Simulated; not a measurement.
The input, for the program:

```yaml
crystal:
  periodic: [false, false, false]
  atoms:
    - {symbol: O, position_ang: [0.000000, 0.000000, 0.000000]}
    - {symbol: O, position_ang: [0.000000, 0.000000, 1.192820]}
basis:
  gaussian: {orbitals: 6-31G}
total_charge: 1
magnetization: {spin_polarized: false, initial_magnetization: 1}
correlation: {method: sc_nevpt2, electrons: outside_noble_gas}
scf: {lower_state_search: full}
output: {forces: true}
```

```sh
$ dft run in.yaml --threads 1 --pin off --events-out ev --progress --plain --max-ram 2393MiB
```

(1) One thing in this input was set wrong on purpose, beside settings that are merely unusual. What is the gravest fault, and what does the program do?

Results:

(1) Method needs an active space. How the run ends: refused.
```
Error: this correlation method needs an active space: name one as the reference
```

Timing: the CCSD(T)/6-31G run behind this (2 atoms in its input) lasted 0.03 s of wall time on one thread of Arm Neoverse V1. The host was shared with other jobs. The program was a development build.
